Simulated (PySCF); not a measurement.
# C6H12: runs on many settings

Which settings matter for C6H12 (`CC(C)C1CC1`), and how do bad ones show?

Computed with PySCF 2.14.0, with density-fitted response routines of our own, on a single molecule, in the gas phase or a continuum. Atoms count from 0, in the outputs and in this text.

## (1) The molecule as given

18 atoms, charge 0, multiplicity 1; geometry from: GFN2-xTB.

Bonds of the start (Å): C0–C1 1.53, C1–C2 1.53, C1–C3 1.51, C3–C4 1.50, C4–C5 1.50, C5–C3 1.50, C0–H6 1.09, C0–H7 1.09, C0–H8 1.09, C1–H9 1.10, C2–H10 1.09, C2–H11 1.09, C2–H12 1.09, C3–H13 1.08, C4–H14 1.08, C4–H15 1.08, C5–H16 1.08, C5–H17 1.08.

## (2) Indirect couplings: LDA/Sadlej pVTZ

The job: settings as JSON, then the geometry in Å.

```
{"job": {"kind": "j", "xc": "LDA", "basis": "Sadlej pVTZ", "scf": {"level_shift": 0.1}}, "charge": 0, "multiplicity": 1}
C     -1.474179    -0.231354     1.169491
C     -0.557423     0.392704     0.117986
C     -1.332484     0.688107    -1.165592
C      0.604909    -0.532271    -0.174524
C      1.813869    -0.530625     0.710619
C      1.902900     0.018479    -0.681512
H     -0.923829    -0.426431     2.086952
H     -1.878335    -1.173607     0.805165
H     -2.303935     0.433640     1.397646
H     -0.161735     1.335314     0.512743
H     -0.680752     1.143812    -1.907330
H     -2.158868     1.366410    -0.966321
H     -1.735872    -0.232237    -1.582745
H      0.295817    -1.492072    -0.572958
H      2.299572    -1.469992     0.927913
H      1.841019     0.170321     1.531656
H      1.990315     1.088534    -0.796861
H      2.450253    -0.542416    -1.423984
```

With the program's defaults for keys left out, this is: LDA/Sadlej pVTZ indirect spin-spin coupling, non-relativistic, gas phase.

Run with:

```bash
> OMP_NUM_THREADS=1 python probes_run.py task.json out
```

This one command runs all jobs of the session in turn.

The program printed:

```text
final grid: 131712 points
cycle   1  E = -233.5580043308  dE =  3.656e-01  |g| = 5.280e-01  |ddm| = 7.117e+01
cycle   2  E = -233.5245362836  dE =  3.347e-02  |g| = 6.497e-01  |ddm| = 1.241e+01
cycle   3  E = -233.6333114955  dE = -1.088e-01  |g| = 8.672e-02  |ddm| = 6.897e+00
cycle   4  E = -233.6352994234  dE = -1.988e-03  |g| = 3.493e-02  |ddm| = 1.191e+00
cycle   5  E = -233.6355944539  dE = -2.950e-04  |g| = 4.077e-03  |ddm| = 2.846e-01
cycle   6  E = -233.6355985507  dE = -4.097e-06  |g| = 1.619e-03  |ddm| = 7.614e-02
cycle   7  E = -233.6355991853  dE = -6.346e-07  |g| = 5.941e-04  |ddm| = 1.968e-02
cycle   8  E = -233.6355992741  dE = -8.877e-08  |g| = 9.218e-05  |ddm| = 6.842e-03
cycle   9  E = -233.6355992762  dE = -2.115e-09  |g| = 2.415e-05  |ddm| = 1.157e-03
cycle  10  E = -233.6355992763  dE = -1.298e-10  |g| = 7.536e-06  |ddm| = 2.516e-04
level shift removed, Fock matrix diagonalised once more
converged SCF energy = -233.6355992763

Indirect spin-spin couplings (Hz)
  i      j    bonds     total        FC       PSO       DSO        SD
  0 C    1 C    1     16.938    17.099    -0.381     0.220         -
  0 C    2 C    2      1.593     1.820    -0.229     0.002         -
  0 C    3 C    2      1.715     1.882    -0.207     0.040         -
  0 C    4 C    3      0.435     0.473    -0.032    -0.006         -
  0 C    5 C    3      3.623     3.760    -0.067    -0.070         -
  0 C    6 H    1     88.846    87.152     0.959     0.735         -
  0 C    7 H    1     88.598    86.866     0.979     0.753         -
  0 C    8 H    1     88.528    86.785     1.024     0.718         -
  0 C    9 H    2     -0.753    -0.674     0.018    -0.097         -
  0 C   10 H    3      8.522     8.707     0.262    -0.446         -
  0 C   11 H    3      1.479     1.494    -0.020     0.006         -
  0 C   12 H    3      2.362     2.381    -0.025     0.007         -
  0 C   13 H    3      1.827     1.816    -0.021     0.032         -
  0 C   15 H    4     -0.317    -0.332    -0.022     0.037         -
  0 C   16 H    4     -0.417    -0.324     0.145    -0.239         -
  0 C   17 H    4      0.598     0.700     0.216    -0.318         -
  1 C    2 C    1     16.925    17.083    -0.379     0.220         -
  1 C    3 C    1     25.285    25.839    -0.842     0.288         -
  1 C    4 C    2     -0.384    -0.218    -0.172     0.005         -
  1 C    5 C    2     -0.393    -0.226    -0.172     0.005         -
  1 C    6 H    2     -1.693    -1.685     0.054    -0.062         -
  1 C    7 H    2     -2.335    -2.371     0.095    -0.058         -
  1 C    8 H    2     -1.553    -1.545     0.074    -0.081         -
  1 C    9 H    1     88.290    86.712     0.389     1.189         -
  1 C   10 H    2     -1.693    -1.685     0.054    -0.062         -
  1 C   11 H    2     -1.560    -1.552     0.073    -0.081         -
  1 C   12 H    2     -2.333    -2.370     0.096    -0.059         -
  1 C   13 H    2      1.387     1.392     0.036    -0.041         -
  1 C   14 H    3      2.126     2.278     0.204    -0.355         -
  1 C   15 H    3      4.471     4.444    -0.104     0.132         -
  1 C   16 H    3      4.463     4.436    -0.104     0.131         -
  1 C   17 H    3      2.129     2.280     0.204    -0.356         -
  2 C    3 C    2      1.715     1.882    -0.207     0.040         -
  2 C    4 C    3      3.606     3.743    -0.067    -0.070         -
  2 C    5 C    3      0.413     0.450    -0.031    -0.006         -
  2 C    6 H    3      8.515     8.699     0.262    -0.446         -
  2 C    7 H    3      2.348     2.367    -0.025     0.006         -
  2 C    8 H    3      1.492     1.506    -0.021     0.006         -
  2 C    9 H    2     -0.757    -0.678     0.018    -0.097         -
  2 C   10 H    1     88.823    87.128     0.960     0.735         -
  2 C   11 H    1     88.531    86.788     1.025     0.718         -
  2 C   12 H    1     88.594    86.861     0.980     0.753         -
  2 C   13 H    3      1.842     1.831    -0.021     0.033         -
  2 C   14 H    4      0.593     0.696     0.215    -0.318         -
  2 C   15 H    4     -0.418    -0.324     0.145    -0.239         -
  2 C   16 H    4     -0.316    -0.330    -0.021     0.035         -
  3 C    4 C    1      3.413     3.968    -0.776     0.221         -
  3 C    5 C    1      3.428     3.982    -0.775     0.221         -
  3 C    6 H    3      1.389     1.390    -0.139     0.138         -
  3 C    7 H    3      2.719     2.693    -0.117     0.142         -
  3 C    8 H    3      9.149     9.299     0.220    -0.370         -
  3 C    9 H    2     -2.195    -2.207    -0.038     0.050         -
  3 C   10 H    3      1.403     1.403    -0.139     0.139         -
  3 C   11 H    3      9.156     9.306     0.220    -0.370         -
  3 C   12 H    3      2.700     2.675    -0.116     0.140         -
  3 C   13 H    1    115.328   113.758     0.376     1.194         -
  3 C   14 H    2     -0.574    -0.565     0.249    -0.258         -
  3 C   15 H    2     -1.031    -1.064     0.261    -0.228         -
  3 C   16 H    2     -1.033    -1.066     0.261    -0.228         -
  3 C   17 H    2     -0.572    -0.563     0.249    -0.259         -
  4 C    5 C    1      2.659     2.809    -0.335     0.184         -
  4 C    9 H    3      2.218     2.128    -0.013     0.102         -
  4 C   11 H    4      0.971     1.078     0.215    -0.322         -
  4 C   12 H    4     -0.326    -0.202     0.152    -0.276         -
  4 C   13 H    2      0.099     0.154     0.201    -0.255         -
  4 C   14 H    1    117.399   115.864     0.665     0.869         -
  4 C   15 H    1    116.423   114.860     0.650     0.914         -
  4 C   16 H    2     -1.154    -1.174     0.339    -0.319         -
  4 C   17 H    2     -1.274    -1.301     0.376    -0.349         -
  5 C    7 H    4     -0.327    -0.203     0.152    -0.277         -
  5 C    8 H    4      0.981     1.088     0.215    -0.323         -
  5 C    9 H    3      2.239     2.150    -0.014     0.103         -
  5 C   13 H    2      0.104     0.159     0.201    -0.255         -
  5 C   14 H    2     -1.271    -1.298     0.376    -0.350         -
  5 C   15 H    2     -1.149    -1.170     0.339    -0.319         -
  5 C   16 H    1    116.449   114.886     0.649     0.913         -
  5 C   17 H    1    117.361   115.826     0.665     0.869         -
  6 H    7 H    2     -8.319    -7.901     1.946    -2.364         -
  6 H    8 H    2     -8.163    -7.712     2.036    -2.487         -
  6 H    9 H    3      2.097     2.131     0.136    -0.170         -
  6 H   10 H    4      1.642     2.111     1.321    -1.791         -
  6 H   11 H    4     -0.302     0.117     1.103    -1.522         -
  6 H   12 H    4     -0.602    -0.179     1.133    -1.557         -
  6 H   13 H    4     -0.252    -0.120     0.291    -0.423         -
  6 H   15 H    5      0.317    -0.022    -1.004     1.343         -
  6 H   16 H    5     -0.185     0.016     0.583    -0.783         -
  6 H   17 H    5     -0.164     0.129     0.880    -1.172         -
  7 H    8 H    2     -7.936    -7.513     2.006    -2.429         -
  7 H    9 H    3      7.775     8.618     1.851    -2.693         -
  7 H   10 H    4     -0.604    -0.181     1.132    -1.556         -
  7 H   11 H    4     -0.283    -0.133     0.417    -0.567         -
  7 H   15 H    5     -0.170     0.058     0.606    -0.833         -
  7 H   16 H    5     -0.259     0.062     0.895    -1.217         -
  7 H   17 H    5     -0.294    -0.056     0.689    -0.926         -
  8 H    9 H    3      2.046     2.093     0.190    -0.237         -
  8 H   10 H    4     -0.300     0.119     1.105    -1.524         -
  8 H   12 H    4     -0.280    -0.132     0.412    -0.560         -
  8 H   13 H    4     -0.639    -0.229     1.095    -1.506         -
  8 H   14 H    5     -0.327    -0.006     0.901    -1.222         -
  8 H   16 H    5     -0.305    -0.081     0.674    -0.897         -
  9 H   10 H    3      2.085     2.119     0.138    -0.172         -
  9 H   11 H    3      2.061     2.106     0.186    -0.232         -
  9 H   12 H    3      7.770     8.612     1.851    -2.693         -
  9 H   13 H    3      5.853     6.716     1.813    -2.676         -
  9 H   14 H    4     -0.615    -0.201     1.130    -1.544         -
  9 H   15 H    4      0.204    -0.268    -1.177     1.649         -
  9 H   16 H    4      0.203    -0.270    -1.178     1.650         -
  9 H   17 H    4     -0.614    -0.200     1.129    -1.543         -
 10 H   11 H    2     -8.165    -7.713     2.038    -2.490         -
 10 H   12 H    2     -8.308    -7.890     1.948    -2.366         -
 10 H   13 H    4     -0.249    -0.120     0.285    -0.414         -
 10 H   14 H    5     -0.165     0.127     0.879    -1.171         -
 10 H   15 H    5     -0.185     0.016     0.585    -0.786         -
 10 H   16 H    5      0.313    -0.022    -0.991     1.326         -
 11 H   12 H    2     -7.942    -7.520     2.007    -2.429         -
 11 H   13 H    4     -0.640    -0.229     1.096    -1.506         -
 11 H   14 H    5     -0.151     0.182     0.983    -1.316         -
 11 H   15 H    5     -0.304    -0.081     0.673    -0.896         -
 11 H   17 H    5     -0.326    -0.006     0.901    -1.221         -
 12 H   14 H    5     -0.293    -0.056     0.688    -0.925         -
 12 H   15 H    5     -0.260     0.061     0.895    -1.215         -
 12 H   16 H    5     -0.173     0.056     0.609    -0.837         -
 13 H   14 H    3      5.995     5.983     0.150    -0.138         -
 13 H   15 H    3      2.024     2.796     1.882    -2.654         -
 13 H   16 H    3      2.020     2.792     1.882    -2.654         -
 13 H   17 H    3      5.984     5.971     0.150    -0.138         -
 14 H   15 H    2     -3.327    -2.763     2.259    -2.823         -
 14 H   16 H    3      2.196     2.950     1.986    -2.739         -
 14 H   17 H    3      5.498     5.547     0.393    -0.442         -
 15 H   16 H    3      5.265     5.258     0.245    -0.239         -
 15 H   17 H    3      2.201     2.954     1.986    -2.739         -
 16 H   17 H    2     -3.337    -2.773     2.260    -2.824         -
```

Run time: 44 s. Hardware: 1 thread, shared host.

The basis is not made for couplings: without tight functions at the nuclei these values are rough.

A choice of the couplings up to four bonds, sorted by the number of bonds, with means over like pairs; isotopes 13C, 1H:

```csv
pair,bonds,J (Hz),Fermi contact (Hz),dihedral (°)
C4–H14,1,117.4,115.8,–
C4–H15,1,116.4,114.9,–
C3–H13,1,115.3,113.8,–
C0–H6,1,88.7,86.9,–
C1–H9,1,88.3,86.7,–
C1–C3,1,25.3,25.8,–
C0–C1,1,16.9,17.1,–
C3–C4,1,3.4,4.0,–
C4–C5,1,2.7,2.8,–
H6–H7,2,-8.1,-7.7,–
H14–H15,2,-3.3,-2.8,–
C3–H9,2,-2.2,-2.2,–
C1–H6,2,-1.9,-1.9,–
C0–C3,2,1.7,1.9,–
C0–C2,2,1.6,1.8,–
C1–H13,2,1.4,1.4,–
C4–H17,2,-1.3,-1.3,–
C4–H16,2,-1.2,-1.2,–
H13–H14,3,6.0,6.0,-1
H9–H13,3,5.9,6.7,-180
H14–H17,3,5.5,5.5,0
H15–H16,3,5.3,5.3,0
C1–H15,3,4.5,4.4,-2
C3–H6,3,4.4,4.5,–
C0–H10,3,4.1,4.2,–
H6–H9,3,4.0,4.3,–
C4–H9,3,2.2,2.1,36
```

The spin-dipole term was not solved, so all couplings lack that part.

(Part 1 of 2 ends here.)

Hardware for the timed run behind this: one thread of Arm Neoverse V1. The machine was shared with other jobs.
